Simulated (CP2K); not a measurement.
# C2HF3 (SMILES FC=C(F)F): GFN2-xTB, part 2 of 2

CP2K 2026.2.

## Step 3: The doublet cation, same level

Input file molecule.xyz:

```xyz
6

F     -0.886000    -0.775600     1.311900
C     -0.353300     0.181600     0.553600
C      0.342700    -0.121300    -0.526600
F      0.577800    -1.334100    -0.955300
F      0.885500     0.787000    -1.303100
H     -0.524600     1.198400     0.873400
```

Input file mol.inp:

```
&GLOBAL
   PROJECT_NAME mol
   RUN_TYPE ENERGY
   PRINT_LEVEL MEDIUM
&END GLOBAL

&FORCE_EVAL
   METHOD QS
   &DFT
      CHARGE 1
      MULTIPLICITY 2
      UNRESTRICTED_KOHN_SHAM T
      &QS
         METHOD XTB
         EPS_DEFAULT 1.0E-10
         &XTB
            GFN_TYPE TBLITE
            &TBLITE
               METHOD GFN2
            &END TBLITE
            CHECK_ATOMIC_CHARGES F
         &END XTB
      &END QS
      &POISSON
         PERIODIC NONE
         POISSON_SOLVER ANALYTIC
      &END POISSON
      # self-consistent field
      &SCF
         SCF_GUESS ATOMIC
         EPS_SCF 1.0E-06
         MAX_SCF 150
         ADDED_MOS 2
         &DIAGONALIZATION
            ALGORITHM STANDARD
         &END DIAGONALIZATION
         &MIXING
            METHOD DIRECT_P_MIXING
            ALPHA 0.4
         &END MIXING
         &SMEAR ON
            METHOD FERMI_DIRAC
            ELECTRONIC_TEMPERATURE [K] 300
            FIXED_MAGNETIC_MOMENT 1.0
         &END SMEAR
      &END SCF
      # extra output
      &PRINT
         &MOMENTS
            PERIODIC F
            REFERENCE COM
            MAX_MOMENT 1
         &END MOMENTS
         &MO ON
            ENERGIES T
            OCCUPATION_NUMBERS T
            NDIGITS 6
            &EACH
               QS_SCF 0
            &END EACH
            ADD_LAST NUMERIC
         &END MO
         &HIRSHFELD OFF
         &END HIRSHFELD
      &END PRINT
   &END DFT
   &SUBSYS
      &CELL
         ABC 11.8 12.5 12.6
         PERIODIC NONE
      &END CELL
      &TOPOLOGY
         COORD_FILE_NAME molecule.xyz
         COORD_FILE_FORMAT XYZ
         &CENTER_COORDINATES
         &END CENTER_COORDINATES
      &END TOPOLOGY
   &END SUBSYS
&END FORCE_EVAL
```

Run with:

```
OMP_NUM_THREADS=1 cp2k.psmp mol.inp > mol.out
```

The program printed:

```text
CP2K| version string:                                       CP2K version 2026.2
 CP2K| Input file name                                                   mol.inp

 GLOBAL| Basis set file name                                           BASIS_SET
 GLOBAL| Potential file name                                           POTENTIAL
 GLOBAL| Coordinate file name                                       molecule.xyz
 GLOBAL| Method name                                                        CP2K
 GLOBAL| Project name                                                        mol
 GLOBAL| Run type                                                         ENERGY
 GLOBAL| FFT library                                                       FFTW3
 GLOBAL| Diagonalization library                                       ScaLAPACK
 GLOBAL| Global print level                                               MEDIUM
 GLOBAL| Total number of message passing processes                             1
 GLOBAL| Number of threads for this process                                    1
 GLOBAL| CPU model name                          Intel(R) Xeon(R) Platinum 8488C

 CELL| Volume [angstrom^3]:                                          1858.500000
 CELL| Vector a [angstrom]:      11.800     0.000     0.000   |a| =    11.800000
 CELL| Vector b [angstrom]:       0.000    12.500     0.000   |b| =    12.500000
 CELL| Vector c [angstrom]:       0.000     0.000    12.600   |c| =    12.600000
 CELL| Angle (b,c), alpha [degree]:                                    90.000000
 CELL| Angle (a,c), beta  [degree]:                                    90.000000
 CELL| Angle (a,b), gamma [degree]:                                    90.000000
 CELL| Numerically orthorhombic:                                             YES
 CELL| Periodicity                                                          NONE

 GENERATE|  Preliminary Number of Bonds generated:                             0
 GENERATE|  Achieved consistency in connectivity generation.

                  #####   #####        #     #   #     #       #
                 #     # #     #      #    ##### #     #   # #####  ####
                 #     # #           #       #   ###   #       #   #    #
                 #     #  #####     #        #   #  #  #   #   #   ######
                 #   # #       #   #         #   #   # #   #   #   #
                 #    #  #     #  #          #   #  #  # # #   #    #   #
                  #### #  #####  #           #   ###   ##  #   #     ###

                                   GFN2-xTB
                                 Version 0.0

 xTB| Parameter file                                             xTB1_parameters
 xTB| Basis expansion STO-NG                                                   6
 xTB| Basis expansion STO-NG for Hydrogen                                      4
 xTB| Repulsive pair potential accuracy                               0.1000E-09
 xTB| Repulsive enhancement factor                                      0.000000
 xTB| Halogen interaction potential                                            T
 xTB| Halogen interaction potential cutoff radius                         20.000
 xTB| Nonbonded interactions                                                   F
 xTB| vdW potential type:                                              DFTD3(BJ)
 xTB| D3 Dispersion: Parameter                                         dftd3.dat
 xTB| Huckel constants ks kp kd                        1.850     2.250     2.000
 xTB| Huckel constants ksp k2sh                                  2.080     2.850
 xTB| Mataga-Nishimoto exponent                                            2.000
 xTB| Repulsion potential exponent                                         1.500
 xTB| Coordination number scaling kcn(s) kcn(p) kc     0.006    -0.003    -0.005
 xTB| Electronegativity scaling                                           -0.007
 xTB| Halogen potential scaling kxr kx2                          1.300     0.440
 xTB| SCC mixer:                                                       AUTO
 xTB| tblite accuracy:                                                 1.000E+00
 xTB| tblite SCC mixer damping:                                            0.400
 xTB| tblite SCC mixer iterations:                                           250
 xTB| tblite SCC mixer memory:                                               250
 xTB| tblite SCC mixer solver:                                         GVD
 xTB| tblite SCC mixer omega0:                                         1.000E-02
 xTB| tblite SCC mixer min weight:                                     1.000E+00
 xTB| tblite SCC mixer max weight:                                     1.000E+05
 xTB| tblite SCC mixer weight factor:                                  1.000E-02

 ATOMIC KIND INFORMATION

  1. Atomic kind: F                                     Number of atoms:       3

     Orbital Basis Set                                                 F _STO-4G

       Number of orbital shell sets:                                           2
       Number of orbital shells:                                               2
       Number of primitive Cartesian functions:                                8
       Number of Cartesian basis functions:                                    4
       Number of spherical basis functions:                                    4
       Norm type:                                                              3

     AE Potential information for                                       Fluorine
       Gaussian exponent of the core charge distribution:               3.858025
       Electronic configuration (s p d ...):                       2   5   0   0

[... 106 lines left out ...]
 Number of orbital functions:                                                 21
 Number of independent orbital functions:                                     21

 SCF WAVEFUNCTION OPTIMIZATION

  Step     Update method      Time    Convergence         Total energy    Change
  ------------------------------------------------------------------------------
     1 TBLite/Diag 0.40E+00    0.0     0.62264341       -16.2617586266 -1.63E+01
     2 TBLite/Diag 0.40E+00    0.0     0.62762987       -18.0329568017 -1.77E+00
     3 TBLite/Diag 0.40E+00    0.0     0.13221692       -18.3215274106 -2.89E-01
     4 TBLite/Diag 0.40E+00    0.0     0.00256356       -18.3222957900 -7.68E-04
     5 TBLite/Diag 0.40E+00    0.0     0.04005687       -18.3361986145 -1.39E-02
     6 TBLite/Diag 0.40E+00    0.0     0.02153161       -18.3410294622 -4.83E-03
     7 TBLite/Diag 0.40E+00    0.0     0.04262974       -18.3456814758 -4.65E-03
     8 TBLite/Diag 0.40E+00    0.0     0.00151227       -18.3457267035 -4.52E-05
     9 TBLite/Diag 0.40E+00    0.0     0.01671298       -18.3460135727 -2.87E-04
    10 TBLite/Diag 0.40E+00    0.0     0.00132991       -18.3460170014 -3.43E-06
    11 TBLite/Diag 0.40E+00    0.0     0.00052274       -18.3460171613 -1.60E-07
    12 TBLite/Diag 0.40E+00    0.0     0.00021994       -18.3460173842 -2.23E-07
    13 TBLite/Diag 0.40E+00    0.0     0.00040921       -18.3460174958 -1.12E-07
    14 TBLite/Diag 0.40E+00    0.0     0.00010565       -18.3460175133 -1.74E-08
    15 TBLite/Diag 0.40E+00    0.0     0.00000837       -18.3460175135 -2.35E-10
    16 TBLite/Diag 0.40E+00    0.0     0.00000673       -18.3460175135 -1.64E-11
    17 TBLite/Diag 0.40E+00    0.0     0.00000271       -18.3460175136 -1.16E-11
    18 TBLite/Diag 0.40E+00    0.0     0.00000007       -18.3460175136  1.42E-14

  *** SCF run converged in    18 steps ***

  Core Hamiltonian energy:                                    -18.61834524533806
  Repulsive potential energy:                                   0.10956007383327
  Electrostatic energy:                                         0.16756545428844
  Self-consistent dispersion energy:                           -0.00173833738096
  Non-self consistent dispersion energy:                        0.00000013837355
  Correction for halogen bonding:                               0.00000000000000
  Electronic entropic energy:                                  -0.00000000000129
  Fermi energy:                                                -0.68589483028022

  Total energy:                                               -18.34601751355222
  Total energy (extrapolated to T->0):                        -18.34601751355157

 MULLIKEN POPULATION ANALYSIS

 # Atom  Element  Kind  Atomic population (alpha,beta)   Net charge  Spin moment
      1   F          1           3.583562     3.340793     0.075645     0.242769
      4   F          1           3.550712     3.398564     0.050724     0.152147
      5   F          1           3.553407     3.409428     0.037165     0.143979
      2   C          2           2.075584     1.743318     0.181098     0.332266
      3   C          2           1.870444     1.722466     0.407091     0.147978
      6   H          3           0.366292     0.385430     0.248278    -0.019139
 # Total charge and spin        15.000000    14.000000     1.000000

 TB_DIPOLE| Dipole type                                             non-periodic
 TB_DIPOLE| Ref. Point [Bohr]      11.38742315      11.40458053      11.51043379
 TB_DIPOLE| Moment [a.u.]          -0.35004773       0.88204419       0.58510001
 TB_DIPOLE| Moment [Debye]         -0.88973250       2.24193250       1.48717573
 TB_DIPOLE| Derivative [a.u.]       0.00000000       0.00000000       0.00000000

 MO| ALPHA EIGENVALUES AND OCCUPATION NUMBERS
 MO|
 MO|  Index      Eigenvalue [a.u.]        Eigenvalue [eV]             Occupation
 MO|      1              -1.179664             -32.100292               1.000000
 MO|      2              -1.172085             -31.894057               1.000000
 MO|      3              -1.163792             -31.668379               1.000000
[... 17 lines of this table left out ...]
 MO|     21               0.249988               6.802508               0.000000
 MO| Sum:                                                              15.000000
 MO| E(Fermi):           -0.605007 a.u.        -16.463066 eV
 MO| Band gap:            0.183289 a.u.          4.987543 eV

 MO| BETA EIGENVALUES AND OCCUPATION NUMBERS
 MO|
 MO|  Index      Eigenvalue [a.u.]        Eigenvalue [eV]             Occupation
 MO|      1              -1.170800             -31.859091               1.000000
 MO|      2              -1.162389             -31.630207               1.000000
 MO|      3              -1.149543             -31.280662               1.000000
[... 12 lines of this table left out ...]
 MO|     16              -0.561315             -15.274164               0.000000
 MO| Sum:                                                              14.000000
 MO| E(Fermi):           -0.766783 a.u.        -20.865229 eV

 ENERGY| Total FORCE_EVAL ( QS ) energy [hartree]            -18.346017513552219

 MEMORY| Estimated peak process memory [MiB]                                 189

 -------------------------------------------------------------------------------
 ----                             MULTIGRID INFO                            ----
 -------------------------------------------------------------------------------
 total grid count     :           380              cutoff [a.u.]            1.00

 -------------------------------------------------------------------------------
 -                                                                             -
 -                                T I M I N G                                  -
 -                                                                             -
 -------------------------------------------------------------------------------
 SUBROUTINE                       CALLS  ASD         SELF TIME        TOTAL TIME
                                MAXIMUM       AVERAGE  MAXIMUM  AVERAGE  MAXIMUM
 CP2K                                 1  1.0    0.003    0.003    0.054    0.054
 qs_energies                          1  2.0    0.000    0.000    0.046    0.046
 scf_env_do_scf                       1  3.0    0.000    0.000    0.042    0.042
 scf_env_do_scf_inner_loop           18  4.0    0.003    0.003    0.042    0.042
 qs_scf_new_mos                      18  5.0    0.000    0.000    0.034    0.034
 calculate_dm_sparse                 38  6.0    0.000    0.000    0.018    0.018
 cp_dbcsr_plus_fm_fm_t               38  7.0    0.000    0.000    0.018    0.018
 dbcsr_multiply_generic              38  8.0    0.001    0.001    0.014    0.014
 make_m2s                            76  9.0    0.001    0.001    0.008    0.008
 copy_dbcsr_to_fm                    72  6.4    0.000    0.000    0.008    0.008
 dbcsr_complete_redistribute        147  8.2    0.003    0.003    0.007    0.007
 eigensolver                         37  6.0    0.001    0.001    0.006    0.006
 qs_diis_b_step                      17  6.0    0.000    0.000    0.005    0.005
 cp_fm_syevd                         37  7.0    0.000    0.000    0.004    0.004
 qs_ks_update_qs_env                 18  5.0    0.000    0.000    0.004    0.004
 -------------------------------------------------------------------------------

 -------------------------------------------------------------------------------
```

Wall time 0.95 s (1 thread of Intel Xeon Platinum 8488C (Sapphire Rapids), shared host); peak memory 0.19 GiB.

## Step 4: Results

What follows sums up all 2 parts.

Level: GFN2-xTB.

| quantity | value |
| --- | --- |
| singlet C2HF3: total energy | -18.94285 Eh |
| singlet C2HF3: dipole moment (from atomic charges alone) | 1.56 D |
| singlet C2HF3: HOMO energy | -12.24 eV |
| singlet C2HF3: LUMO energy | -7.09 eV |
| singlet C2HF3: HOMO–LUMO gap | 5.14 eV |
| doublet cation: total energy | -18.34602 Eh |
| doublet cation: HOMO energy (highest over α and β) | -20.55 eV |
| doublet cation: LUMO energy (lowest over α and β) | -20.24 eV |
| vertical ionisation energy (to the doublet cation) | 16.241 eV |

In words: Removing an electron at fixed nuclei costs 16.24 eV (1567 kJ/mol). No empirical shift is applied, and without it xTB methods put this difference several eV too high. The dipole (singlet C2HF3) comes from point charges on the atoms alone, without atomic dipoles, so it is partial.
